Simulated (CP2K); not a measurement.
# HF/3-21G run of C3H8O2 (2-methoxyethanol), part 2 of 2

CP2K 2026.2. The steps go on from the part before.

**3. The doublet cation**

gas.inp

```
&GLOBAL
 PROJECT gas
 RUN_TYPE ENERGY
 PRINT_LEVEL MEDIUM
&END GLOBAL

&FORCE_EVAL
 METHOD QS
 &DFT
  BASIS_SET_FILE_NAME ./3_21g.basis
  POTENTIAL_FILE_NAME POTENTIAL
  CHARGE 1
  MULTIPLICITY 2
  LSD T
  &QS
   METHOD GAPW
   EPS_DEFAULT 1.0E-10
  &END QS
  &MGRID
   CUTOFF 280
   REL_CUTOFF 50
   NGRIDS 4
  &END MGRID
  ! no periodic images
  &POISSON
   PERIODIC NONE
   POISSON_SOLVER MULTIPOLE
  &END POISSON
  ! SCF settings
  &SCF
   SCF_GUESS ATOMIC
   EPS_SCF 1.0E-06
   MAX_SCF 40
   &OT
    MINIMIZER DIIS
    PRECONDITIONER FULL_SINGLE_INVERSE
   &END OT
   &OUTER_SCF
    EPS_SCF 1.0E-06
    MAX_SCF 8
   &END OUTER_SCF
  &END SCF
  ! exchange and correlation
  &XC
   &XC_FUNCTIONAL NONE
   &END XC_FUNCTIONAL
   &HF
    FRACTION 1
    &SCREENING
     EPS_SCHWARZ 1.0E-10
    &END SCREENING
    &MEMORY
     MAX_MEMORY 1050
    &END MEMORY
   &END HF
  &END XC
  ! extra output
  &PRINT
   &MOMENTS
    PERIODIC F
    REFERENCE COM
    MAX_MOMENT 1
   &END MOMENTS
   &MO_CUBES
    NLUMO 5
    NHOMO -1
    WRITE_CUBE F
   &END MO_CUBES
   &LOWDIN ON
   &END LOWDIN
   &HIRSHFELD OFF
   &END HIRSHFELD
  &END PRINT
 &END DFT
 &SUBSYS
  ! box in angstrom
  &CELL
   ABC 11.1 11.2 10.1
   PERIODIC NONE
  &END CELL
  &COORD
   C      1.500200     1.121600     0.970800
   O      0.162300     0.848100     0.662000
   C      0.024000    -0.208700    -0.245700
   C     -1.449900    -0.403900    -0.532700
   O     -1.668200    -1.449700    -1.452500
   H      1.513200     1.951300     1.677800
   H      1.992500     0.253600     1.431600
   H      2.070300     1.406800     0.075800
   H      0.451300    -1.136400     0.173800
   H      0.558800     0.001400    -1.184200
   H     -1.986600    -0.567200     0.410500
   H     -1.854700     0.501700    -0.988300
   H     -1.427800    -2.279900    -1.033700
  &END COORD
  &TOPOLOGY
   &CENTER_COORDINATES
   &END CENTER_COORDINATES
  &END TOPOLOGY
  &KIND C
   BASIS_SET 3-21G
   POTENTIAL ALL
   LEBEDEV_GRID 194
   RADIAL_GRID 100
  &END KIND
  &KIND O
   BASIS_SET 3-21G
   POTENTIAL ALL
   LEBEDEV_GRID 194
   RADIAL_GRID 100
  &END KIND
  &KIND H
   BASIS_SET 3-21G
   POTENTIAL ALL
   LEBEDEV_GRID 194
   RADIAL_GRID 100
  &END KIND
 &END SUBSYS
&END FORCE_EVAL
```

On the command line:

```console
OMP_NUM_THREADS=1 cp2k.psmp -i gas.inp -o gas.out
```

What it wrote:

```text
CP2K| version string:                                       CP2K version 2026.2
 CP2K| Input file name                                                   gas.inp

 GLOBAL| Basis set file name                                       ./3_21g.basis
 GLOBAL| Potential file name                                           POTENTIAL
 GLOBAL| Coordinate file name                                      __STD_INPUT__
 GLOBAL| Method name                                                        CP2K
 GLOBAL| Project name                                                        gas
 GLOBAL| Run type                                                         ENERGY
 GLOBAL| FFT library                                                       FFTW3
 GLOBAL| Diagonalization library                                       ScaLAPACK
 GLOBAL| Global print level                                               MEDIUM
 GLOBAL| Total number of message passing processes                             1
 GLOBAL| Number of threads for this process                                    1
 GLOBAL| CPU model name                                 Intel(R) Xeon(R) 6975P-C

 CELL| Volume [angstrom^3]:                                          1255.632000
 CELL| Vector a [angstrom]:      11.100     0.000     0.000   |a| =    11.100000
 CELL| Vector b [angstrom]:       0.000    11.200     0.000   |b| =    11.200000
 CELL| Vector c [angstrom]:       0.000     0.000    10.100   |c| =    10.100000
 CELL| Angle (b,c), alpha [degree]:                                    90.000000
 CELL| Angle (a,c), beta  [degree]:                                    90.000000
 CELL| Angle (a,b), gamma [degree]:                                    90.000000
 CELL| Numerically orthorhombic:                                             YES
 CELL| Periodicity                                                          NONE

 GENERATE|  Preliminary Number of Bonds generated:                             0
 GENERATE|  Achieved consistency in connectivity generation.

 PW_GRID| Information for grid number                                          1
 PW_GRID| Cutoff [a.u.]                                                     25.4
 PW_GRID| spherical cutoff:                                                   NO
 PW_GRID|   Bounds   1              0      49                Points:          50
 PW_GRID|   Bounds   2              0      49                Points:          50
 PW_GRID|   Bounds   3              0      49                Points:          50
 PW_GRID| Volume element (a.u.^3)  0.6779E-01     Volume (a.u.^3)      8473.4248
 PW_GRID| Grid span                                                    HALFSPACE

 DFT| Spin unrestricted (spin-polarized) Kohn-Sham calculation               UKS
 DFT| Multiplicity                                                             2
 DFT| Number of spin states                                                    2
 DFT| Charge                                                                   1
 DFT| Self-interaction correction (SIC)                                       NO
 DFT| Cutoffs: density                                              1.000000E-10
 DFT|          gradient                                             1.000000E-10
 DFT|          tau                                                  1.000000E-10
 DFT|          cutoff_smoothing_range                               0.000000E+00
 DFT| XC density smoothing                                                  NONE
 DFT| XC derivatives                                                          PW

 FUNCTIONAL| NO EXCHANGE-CORRELATION FUNCTIONAL USED.

[... 244 lines left out ...]
  Decoupling Energy:                                               0.0872433497
[... 13 lines left out ...]
  Decoupling Energy:                                               0.0822295670
[... 13 lines left out ...]
  Decoupling Energy:                                               0.0816547794
[... 13 lines left out ...]
  Decoupling Energy:                                               0.0821975158
[... 13 lines left out ...]
  Decoupling Energy:                                               0.0824396222
[... 25 lines left out ...]
  Core Hamiltonian energy:                                    -29.98735865071612
[... 25 lines left out ...]
  Decoupling Energy:                                               0.0825682177
[... 13 lines left out ...]
  Decoupling Energy:                                               0.0825835773
[... 13 lines left out ...]
  Decoupling Energy:                                               0.0825966858
[... 13 lines left out ...]
  Decoupling Energy:                                               0.0826119320
[... 13 lines left out ...]
  Decoupling Energy:                                               0.0825858437
[... 13 lines left out ...]
  Decoupling Energy:                                               0.0825812577
[... 23 lines left out ...]
  Exchange-correlation energy:                                  0.00000000000000
[... 27 lines left out ...]
  Decoupling Energy:                                               0.0825654785
[... 13 lines left out ...]
  Decoupling Energy:                                               0.0825734494
[... 13 lines left out ...]
  Decoupling Energy:                                               0.0825619908
[... 13 lines left out ...]
  Decoupling Energy:                                               0.0825339371
[... 13 lines left out ...]
  Decoupling Energy:                                               0.0824732856
[... 13 lines left out ...]
  Decoupling Energy:                                               0.0824550439
[... 25 lines left out ...]
  Total energy:                                              -266.07746886696901
[... 25 lines left out ...]
  Decoupling Energy:                                               0.0824420959
[... 13 lines left out ...]
  Decoupling Energy:                                               0.0824320291
[... 13 lines left out ...]
  Decoupling Energy:                                               0.0824255302
[... 13 lines left out ...]
  Decoupling Energy:                                               0.0824244509
[... 13 lines left out ...]
  Decoupling Energy:                                               0.0824243133
[... 13 lines left out ...]
  Decoupling Energy:                                               0.0824242951
[... 37 lines left out ...]
  Step     Update method      Time    Convergence         Total energy    Change
[... 13 lines left out ...]
  Decoupling Energy:                                               0.0824243599
[... 13 lines left out ...]
  Decoupling Energy:                                               0.0824242017
[... 13 lines left out ...]
  Decoupling Energy:                                               0.0824245301
[... 13 lines left out ...]
  Decoupling Energy:                                               0.0824244866
[... 13 lines left out ...]
  Decoupling Energy:                                               0.0824243647
[... 24 lines left out ...]
  Hartree energy:                                              81.34930576893505
[... 26 lines left out ...]
  Decoupling Energy:                                               0.0824250375
[... 13 lines left out ...]
  Decoupling Energy:                                               0.0824251695
[... 13 lines left out ...]
  Decoupling Energy:                                               0.0824253526
[... 13 lines left out ...]
  Decoupling Energy:                                               0.0824253521
[... 13 lines left out ...]
  Decoupling Energy:                                               0.0824253306
[... 14 lines left out ...]
  *** SCF run converged in    36 steps ***
[... 1 line left out ...]
  Electronic density on regular grids:        -30.7684466131       10.2315533869
  Core density on regular grids:                7.9999999994      -34.0000000006
  Hard and soft densities (Lebedev):          -44.0567169571      -33.8251527535
  Total Rho_soft + Rho1_hard - Rho1_soft      -41.0000108166
  Total charge density (r-space):             -33.0000108172
  Total Rho_soft + Rho0_soft (g-space):         0.9999891007

  Overlap energy of the core charge distribution:               0.00000527475247
  Self energy of the core charge distribution:               -244.44227198384587
  Core Hamiltonian energy:                                    -29.96263303933140
  Hartree energy:                                              81.34927532372369
  Exchange-correlation energy:                                  0.00000000000000
  Hartree-Fock Exchange energy:                               -34.46779838497654

  GAPW| Exc from hard and soft atomic rho1:                     0.00000000000000
  GAPW| local Eh = 1 center integrals:                        -38.55417207658847

  Total energy:                                              -266.07759488626613

  outer SCF iter =    6 RMS gradient =   0.95E-06 energy =       -266.0775948863
  outer SCF loop converged in   6 iterations or  236 steps

  Integrated spin density:                                          0.9999993164
  Integrated absolute spin density:                                 1.1308186270
  Ideal and single determinant S**2 :                    0.750000       0.758185

 !-----------------------------------------------------------------------------!
                     Mulliken Population Analysis

 #  Atom  Element  Kind  Atomic population (alpha,beta) Net charge  Spin moment
       1     C        1         3.157755     3.196097    -0.353852    -0.038342
       2     O        2         4.594286     3.710493    -0.304779     0.883793
       3     C        1         3.079825     3.114587    -0.194412    -0.034762
[... 9 lines of this table left out ...]
      13     H        3         0.299357     0.298814     0.401829     0.000543
 # Total charge and spin       21.000000    20.000000     1.000000     1.000000

 !-----------------------------------------------------------------------------!

 LOWDIN POPULATION ANALYSIS

 #  Atom  Element  Kind  Atomic population (alpha,beta) Net charge  Spin moment
       1     C        1         3.020876     3.028406    -0.049282    -0.007530
       2     O        2         4.366917     3.508518     0.124565     0.858399
       3     C        1         3.002096     3.004402    -0.006498    -0.002305
[... 9 lines of this table left out ...]
      13     H        3         0.368673     0.368354     0.262972     0.000319
 # Total charge and spin       21.000000    20.000000     1.000000     1.000000

 ELECTRIC/MAGNETIC MOMENTS
  Reference Point [Bohr]              9.86568569     10.80902320      9.08763894
  Charges
    Electronic=    -41.00000000    Core=    42.00000000    Total=     1.00000000
  Dipoles are based on the traditional operator.
  Dipole moment [Debye]
    X=  0.5102983E+01 Y=  0.1808052E+01 Z=  0.3884719E+01  Total=      6.6633716

  Eigenvalues of the occupied subspace spin            1
 ---------------------------------------------
     -20.90252604    -20.62163414    -11.48751497    -11.48483911
     -11.41968848     -1.79370468     -1.53720932     -1.29650737
      -1.19646604     -1.10702222     -1.00488417     -0.98560320
      -0.97268366     -0.87290956     -0.82059048     -0.80599574
      -0.78514063     -0.76794298     -0.73374057     -0.65768660
      -0.62045939
 Fermi Energy [eV] :  -16.883559

  Eigenvalues of the occupied subspace spin            2
 ---------------------------------------------
     -20.86726411    -20.62180055    -11.48737147    -11.48454597
     -11.41858398     -1.68735420     -1.53693709     -1.27900336
      -1.14547454     -1.05209018     -0.97701829     -0.93998698
      -0.87709294     -0.84993966     -0.80832479     -0.77720082
      -0.75691681     -0.71679895     -0.65620875     -0.61922380
 Fermi Energy [eV] :  -16.849937

  Using OT eigensolver for additional unoccupied orbitals spin            1
  Lowest Eigenvalues of the unoccupied subspace spin            1
 -----------------------------------------------------
 OT| Eigensolver reached convergence in 73 iterations
       0.02796700      0.05808180      0.09417187      0.10250847
       0.11068960

  Using OT eigensolver for additional unoccupied orbitals spin            2
  Lowest Eigenvalues of the unoccupied subspace spin            2
 -----------------------------------------------------
 OT| Eigensolver reached convergence in 137 iterations
      -0.29932162      0.03775955      0.07168977      0.10501885
       0.10847875

 HOMO - LUMO gap [eV] :   17.644579
 HOMO - LUMO gap [eV] :    8.704981

 ENERGY| Total FORCE_EVAL ( QS ) energy [hartree]           -266.077594886266127

 MEMORY| Estimated peak process memory [MiB]                                 762

 -------------------------------------------------------------------------------
 ----                             MULTIGRID INFO                            ----
 -------------------------------------------------------------------------------
 count for grid        1:           1787          cutoff [a.u.]          140.00
 count for grid        2:            470          cutoff [a.u.]           46.67
 count for grid        3:            180          cutoff [a.u.]           15.56
 count for grid        4:             12          cutoff [a.u.]            5.19
 total gridlevel count  :           2449

 -------------------------------------------------------------------------------
 -                                                                             -
 -                                T I M I N G                                  -
 -                                                                             -
 -------------------------------------------------------------------------------
 SUBROUTINE                       CALLS  ASD         SELF TIME        TOTAL TIME
                                MAXIMUM       AVERAGE  MAXIMUM  AVERAGE  MAXIMUM
 CP2K                                 1  1.0    0.028    0.028  104.797  104.797
 qs_energies                          1  2.0    0.000    0.000  104.487  104.487
 scf_env_do_scf                       1  3.0    0.001    0.001  103.480  103.480
 scf_env_do_scf_inner_loop          236  4.0    0.014    0.014  101.357  101.357
 qs_ks_update_qs_env                242  5.0    0.002    0.002   62.959   62.959
 rebuild_ks_matrix                  236  6.0    0.001    0.001   62.941   62.941
 qs_ks_build_kohn_sham_matrix       236  7.0    0.034    0.034   62.940   62.940
 fft_wrap_pw1pw2                   4731  9.3    0.046    0.046   60.054   60.054
 fft_wrap_pw1pw2_140               1893 10.1    1.227    1.227   53.761   53.761
 qs_rho_update_rho_low              237  5.0    0.004    0.004   38.472   38.472
 calculate_rho_elec                 474  6.0    1.604    1.604   38.331   38.331
 density_rs2pw                      474  7.0    0.021    0.021   32.382   32.382
 fft3d_s                           4732 11.3   31.855   31.855   31.876   31.876
 sum_up_and_integrate               236  8.0    0.003    0.003   21.680   21.680
 integrate_v_rspace                 472  9.0    0.016    0.016   21.677   21.677
 -------------------------------------------------------------------------------

 -------------------------------------------------------------------------------
```

Run time: 1.8 min. Hardware: 1 thread of Intel Xeon 6975P-C (Granite Rapids), shared host; peak memory 0.74 GiB.

**4. Summary of results**

The summary covers parts 1 to 2.

Level: HF/3-21G.

| quantity | value |
| --- | --- |
| singlet C3H8O2: total energy | -266.46406 Eh |
| singlet C3H8O2: dipole moment | 2.62 D |
| singlet C3H8O2: HOMO energy | -11.32 eV |
| singlet C3H8O2: LUMO energy | 6.96 eV |
| singlet C3H8O2: HOMO–LUMO gap | 18.28 eV |
| doublet cation: total energy | -266.07759 Eh |
| doublet cation: HOMO energy (highest over α and β) | -16.85 eV |
| doublet cation: LUMO energy (lowest over α and β) | -8.14 eV |
| doublet cation: ⟨S²⟩ | 0.758 |
| vertical ionisation energy (to the doublet cation) | 10.516 eV |

In words: Removing an electron at fixed nuclei costs 10.52 eV (243 kcal/mol). The negative HOMO energy of the first species, 11.32 eV, lies 0.81 eV above that difference.
